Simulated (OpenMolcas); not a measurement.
**triplet CH2S: a chain of runs**

Aim: a single-point energy (UHF/STO-3G), then the energy (CASSCF(2,2)/STO-3G), then a single-point energy (CASPT2(2,2)/STO-3G), then the energy (SC-NEVPT2(2,2)/STO-3G), then the energy (MRCI(2,2)/STO-3G) of triplet CH2S. 

The calculation is run with OpenMolcas 26.06.

## (1) The system as given

CH2S has 4 atoms, charge 0, and is taken as a triplet. SMILES of the parent species: `C=S`. Geometry: relaxed at PBE0-D4/def2-TZVP. That shape belongs to the parent species and isn't relaxed for this state.

Bond lengths: C1–S2 1.599 Å, C1–H3 1.090 Å, C1–H4 1.090 Å. Angles: S2–C1–H3 122.2°, S2–C1–H4 122.2°, H3–C1–H4 115.6°.

## (2) The energy at UHF/STO-3G (run 1)

File step1.input:

```
* CH2S Hartree-Fock
>>> EXPORT MOLCAS_PRINT=2

&GATEWAY
 BasLib=$CurrDir
 Coord
 4
 angstrom
 C       -0.096100      -0.033540      -0.040190
 S        1.308390       0.456540       0.547110
 H       -0.972060      -0.177290       0.593080
 H       -0.240220      -0.245710      -1.100000
 Basis=STO-3G
 Group=NoSym

&SEWARD

&SCF
 UHF
 Spin=3
 Scramble=0.25
 PrOrbitals=1 1
```

The basis set STO-3G is read from a file made from the Basis Set Exchange's data (not shown).

Launch:

```console
$ export MOLCAS_MEM=1860
$ pymolcas step1.input > step1.log
```

What it wrote:

```text
--- Start Module: gateway ---
[...]
--- Stop Module: gateway /rc=_RC_ALL_IS_WELL_ ---
--- Start Module: seward ---
[...]
      Basis functions           16
--- Stop Module: seward /rc=_RC_ALL_IS_WELL_ ---
--- Start Module: scf ---
[...]
       Convergence after  17 Iterations
[...]
::    Total SCF energy                               -431.6494293809
[...]
      Total spin, S                                     1.0025807937
[...]
      Total electronic charge=   24.000000
      Total            charge=   -0.000000
[...]
      Dipole Moment (debye):
      Origin of the operator (angstrom)=    0.8580    0.2994    0.3588
                   X= -8.3578E-02               Y= -2.9149E-02               Z= -3.4949E-02           Total=  9.5165E-02
      Quadrupole Moment (debye*angstrom):
[...]
--- Stop Module: scf /rc=_RC_ALL_IS_WELL_ ---
[...]
```

Wall time 1.8 s (1 thread of Arm Neoverse V1, shared host); peak memory 0.37 GiB.

## (3) The energy at CASSCF(2,2)/STO-3G (run 2)

File step2.inp:

```
* CH2S CASSCF
>>> EXPORT MOLCAS_PRINT=2

&GATEWAY
 BasLib=$CurrDir
 Coord
 4
 angstrom
 C       -0.096100      -0.033540      -0.040190
 S        1.308390       0.456540       0.547110
 H       -0.972060      -0.177290       0.593080
 H       -0.240220      -0.245710      -1.100000
 Basis=STO-3G
 Group=NoSym

&SEWARD

&RASSCF
 FileOrb=$CurrDir/step1.UnaOrb
 Spin=3
 Nactel=2 0 0
 Inactive=11
 Ras2=2
 OrbListing=Nothing
 OrbAppear=Compact
```

The basis set STO-3G is read from a file made from the Basis Set Exchange's data (not shown).

Launch:

```console
$ export MOLCAS_MEM=1860
$ pymolcas step2.inp > step2.log
```

What it wrote:

```text
--- Start Module: gateway ---
[...]
--- Stop Module: gateway /rc=_RC_ALL_IS_WELL_ ---
--- Start Module: seward ---
[...]
      Basis functions           16
--- Stop Module: seward /rc=_RC_ALL_IS_WELL_ ---
--- Start Module: rasscf ---
[...]
      Number of active orbitals                  2
[...]
      Spin quantum number                      1.0
[...]
      Active orbitals                            2
[...]
      Number of CSFs                             1
[...]
      Number of root(s) required                 1
[...]
      Convergence after  8 iterations
[...]
      printout of CI-coefficients larger than  0.05 for root  1
      energy=    -431.646714
      conf/sym  11     Coeff  Weight
             1  uu   1.00000 1.00000
      Natural orbitals and occupation numbers for root  1
      sym 1:   1.000000   1.000000
      ************************************************************************************************************************
      *                                                    Final results                                                     *
[...]
::    RASSCF root number  1 Total energy:   -431.64671407
[...]
      Total electronic charge=   24.000000
      Total            charge=   -0.000000
[...]
      Dipole Moment (debye):
      Origin of the operator (angstrom)=    0.8580    0.2994    0.3588
                   X= -6.9125E-02               Y= -2.4106E-02               Z= -2.8908E-02           Total=  7.8709E-02
      Quadrupole Moment (debye*angstrom):
[...]
--- Stop Module: rasscf /rc=_RC_ALL_IS_WELL_ ---
[...]
```

Wall time 1.7 s (1 thread of Arm Neoverse V1, shared host); peak memory 0.37 GiB.

## (4) The energy at CASPT2(2,2)/STO-3G (run 3)

File step3.input:

```
* CH2S CASPT2

&GATEWAY
  BasLib=$CurrDir
  Coord
  4
  angstrom
  C       -0.096100      -0.033540      -0.040190
  S        1.308390       0.456540       0.547110
  H       -0.972060      -0.177290       0.593080
  H       -0.240220      -0.245710      -1.100000
  Basis=STO-3G
  Group=NoSym

&SEWARD

&RASSCF
  FileOrb=$CurrDir/step2.RasOrb
  Spin=3
  Nactel=2 0 0
  Inactive=11
  Ras2=2
  OrbListing=Nothing
  OrbAppear=Compact

&CASPT2
  Imaginary=0.1
  Frozen=6
```

The basis set STO-3G is read from a file made from the Basis Set Exchange's data (not shown).

Launch:

```console
$ export MOLCAS_MEM=1860
$ pymolcas step3.input > step3.log
```

What it wrote:

```text
--- Start Module: gateway ---
[...]
--- Stop Module: gateway /rc=_RC_ALL_IS_WELL_ ---
[...]
      Basis functions           16
[...]
--- Start Module: rasscf ---
[...]
      Number of active orbitals                  2
[...]
      Spin quantum number                      1.0
[...]
      Active orbitals                            2
[...]
      Number of CSFs                             1
[...]
      Number of root(s) required                 1
[...]
      Convergence after  4 iterations
[...]
      printout of CI-coefficients larger than  0.05 for root  1
      energy=    -431.646714
      conf/sym  11     Coeff  Weight
             1  uu   1.00000 1.00000
      Natural orbitals and occupation numbers for root  1
      sym 1:   1.000000   1.000000
      ************************************************************************************************************************
      *                                                    Final results                                                     *
[...]
::    RASSCF root number  1 Total energy:   -431.64671407
[...]
      Total electronic charge=   24.000000
      Total            charge=   -0.000000
[...]
      Dipole Moment (debye):
      Origin of the operator (angstrom)=    0.8580    0.2994    0.3588
                   X= -6.9131E-02               Y= -2.4108E-02               Z= -2.8910E-02           Total=  7.8715E-02
      Quadrupole Moment (debye*angstrom):
[...]
--- Stop Module: rasscf /rc=_RC_ALL_IS_WELL_ ---
--- Start Module: caspt2 ---
[...]
 ###    WARNING: User changed nr of frozen orbitals.                         ###
 ###############################################################################
[...]
      E2 (Variational):          -0.0542138972
      Total energy:            -431.7009279633
[...]
      Reference weight:           0.97644
[...]
::    CASPT2 Root  1     Total energy:   -431.70092796
[...]
--- Stop Module: caspt2 /rc=_RC_ALL_IS_WELL_ ---
[...]
```

It took 1.7 s on 1 thread of Arm Neoverse V1, shared host; peak memory 0.37 GiB.

## (5) The energy at SC-NEVPT2(2,2)/STO-3G (run 4)

File step4.input:

```
>>> EXPORT MOLCAS_PRINT=2

&GATEWAY
 BASLIB = $CurrDir
 COORD
 4
 angstrom
 C       -0.096100      -0.033540      -0.040190
 S        1.308390       0.456540       0.547110
 H       -0.972060      -0.177290       0.593080
 H       -0.240220      -0.245710      -1.100000
 BASIS = STO-3G
 GROUP = NoSym

&SEWARD

&RASSCF
 FILEORB = $CurrDir/step2.RasOrb
 SPIN = 3
 NACTEL = 2 0 0
 INACTIVE = 11
 RAS2 = 2
 ORBLISTING = Nothing
 ORBAPPEAR = Compact

&CASPT2
 SC-NEVPT2
 FROZEN = 6
```

The basis set STO-3G is read from a file made from the Basis Set Exchange's data (not shown).

Launch:

```console
$ export MOLCAS_MEM=1860
$ pymolcas step4.input > step4.log
```

What it wrote:

```text
--- Start Module: gateway ---

                                              &GATEWAY

                       available to each process: 1.9 GB of memory, 1 thread

 Basis Set     1 Label: C.STO-3G
 Basis set is read from library:.
 basistype.tbl is not found

 Basis Set     2 Label: S.STO-3G
 Basis set is read from library:.
 basistype.tbl is not found

 Basis Set     3 Label: H.STO-3G
 Basis set is read from library:.
 basistype.tbl is not found

++    Symmetry information:
      ---------------------

                    Character Table for C1

                             E
                    a        1  x, y, xy, Rz, z, xz, Ry, yz, Rx, I
--

++    Basis set information:
      ----------------------

      Basis set label: C.STO-3G.........

      Electronic valence basis set:
      ------------------
      Associated Effective Charge   6.000000 au
      Associated Actual Charge      6.000000 au
      Nuclear Model: Point charge

      Shell  nPrim  nBasis  Cartesian Spherical Contaminant
         s       6       2        X
[... 117 lines left out ...]
      Nuclear repulsion energy =   45.02830187
[... 76 lines left out ...]
      Convergence after  4 iterations
[... 10 lines left out ...]
      printout of CI-coefficients larger than  0.05 for root  1
[... 1 line left out ...]
      conf/sym  11     Coeff  Weight
[... 6 lines left out ...]
      *                                                    Final results                                                     *
[... 6 lines left out ...]
      RASSCF energy for state  1                   -431.64671407
[... 12 lines left out ...]
::    RASSCF root number  1 Total energy:   -431.64671407
[... 29 lines left out ...]
      Dipole Moment (debye):
[... 28 lines left out ...]
      Spin density orbitals for root   1 are written to the SPDORB.1 file
[... 56 lines left out ...]
      Imaginary shift                            0.00
[... 11 lines left out ...]
++ NEVPT2 computation for group   1

********************************************************************************
 Multi-State initialization phase begins for group   1
--------------------------------------------------------------------------------
********************************************************************************
 Compute H0 matrices for state    1
--------------------------------------------------------------------------------
--------------------------------------------------------------------------------
 H0 matrices have been computed.

********************************************************************************
  NEVPT2 EQUATION SOLUTION
--------------------------------------------------------------------------------
 ###############################################################################
 ###    Location: AixRd                                                      ###
 ###    File: LUCIEX                                                         ###
 ###    Premature abort while reading buffer from disk                       ###
 ###    End of file reached                                                  ###
 ###############################################################################

--- Stop Module: caspt2 /rc=-6 ---

.########################.
.# Non-zero return code #.
.########################.

    Timing: Wall=1.48 User=1.13 System=0.34
```

It took 1.7 s on 1 thread of Arm Neoverse V1, shared host; peak memory 0.37 GiB.

The job broke off with an error.

## (6) The energy at MRCI(2,2)/STO-3G (run 5)

File step5.input:

```
>>> EXPORT MOLCAS_PRINT=2
&gateway
baslib
$CurrDir
coord
4
angstrom
C       -0.096100      -0.033540      -0.040190
S        1.308390       0.456540       0.547110
H       -0.972060      -0.177290       0.593080
H       -0.240220      -0.245710      -1.100000
basis
STO-3G
group
NoSym
&seward
&rasscf
fileorb
$CurrDir/step2.RasOrb
spin
3
nactel
2 0 0
inactive
11
ras2
2
orblisting
Nothing
orbappear
Compact
&motra
lumorb
frozen
6
&guga
electrons
12
spin
3
inactive
5
active
2
ciall
1
&mrci
sdci
```

The basis set STO-3G is read from a file made from the Basis Set Exchange's data (not shown).

Launch:

```console
$ export MOLCAS_MEM=1860
$ pymolcas step5.input > step5.log
```

What it wrote:

```text
--- Start Module: gateway ---
[...]
--- Stop Module: gateway /rc=_RC_ALL_IS_WELL_ ---
[...]
      Basis functions           16
[...]
      Number of active orbitals                  2
[...]
      Spin quantum number                      1.0
[...]
      Active orbitals                            2
[...]
      Number of CSFs                             1
[...]
      Number of root(s) required                 1
[...]
      Convergence after  4 iterations
[...]
      printout of CI-coefficients larger than  0.05 for root  1
      energy=    -431.646714
      conf/sym  11     Coeff  Weight
             1  uu   1.00000 1.00000
      Natural orbitals and occupation numbers for root  1
      sym 1:   1.000000   1.000000
      ************************************************************************************************************************
      *                                                    Final results                                                     *
[...]
::    RASSCF root number  1 Total energy:   -431.64671407
[...]
      Dipole Moment (debye):
      Origin of the operator (angstrom)=    0.8580    0.2994    0.3588
                   X= -6.9131E-02               Y= -2.4108E-02               Z= -2.8910E-02           Total=  7.8715E-02
      Quadrupole Moment (debye*angstrom):
[...]
      *** WARNING: Default frozen orbitals is overwritten by user input.
      *** Default values:   6
[...]
--- Start Module: guga ---
[...]
--- Stop Module: guga /rc=_RC_ALL_IS_WELL_ ---
--- Start Module: mrci ---
[...]
       (But an ACPF correction will be computed)
       USE THE DEFAULT ACPF G-VALUE GFAC=  0.16666666666666666
[...]
                      CI ENERGY:  -431.71913063
[...]
                ACPF CORRECTION:    -0.00297638
[...]
      Total electronic charge=   24.000000
      Total            charge=    0.000000
[...]
     ACPF CORRECTION:     -0.00297638
[...]
  CI State   1     Total energy:   -431.71913063     QDav:     -0.00360126     QACPF:     -0.00297638
[...]
--- Stop Module: mrci /rc=_RC_ALL_IS_WELL_ ---
[...]
```

It took 1.8 s on 1 thread of Arm Neoverse V1, shared host; peak memory 0.37 GiB.

## (7) What came out

| quantity | value |
| --- | --- |
| run 1, UHF/STO-3G: total energy | -431.64943 Eh |
| run 1, UHF/STO-3G: dipole moment | 0.10 D |
| run 1, UHF/STO-3G: HOMO energy (highest over α and β) | -5.57 eV |
| run 1, UHF/STO-3G: LUMO energy (lowest over α and β) | 5.32 eV |
| run 1, UHF/STO-3G: ⟨S²⟩ | 2.008 |
| run 2, CASSCF(2,2)/STO-3G: total energy | -431.64671 Eh |
| run 2, CASSCF(2,2)/STO-3G: dipole moment (CASSCF density) | 0.08 D |
| run 3, CASPT2(2,2)/STO-3G: total energy | -431.70093 Eh |
| run 3, CASPT2(2,2)/STO-3G: dipole moment (CASSCF density) | 0.08 D |
| run 5, MRCI(2,2)/STO-3G: total energy | -431.71913 Eh |
| run 5, MRCI(2,2)/STO-3G: dipole moment (CASSCF density) | 0.08 D |
| run 4, SC-NEVPT2(2,2)/STO-3G | no result (crashed) |

In words: Mulliken charges (run 1, UHF/STO-3G) run from -0.31 on C1 to +0.20 on S2; they depend strongly on the basis. 1 of the 5 runs did not end normally.
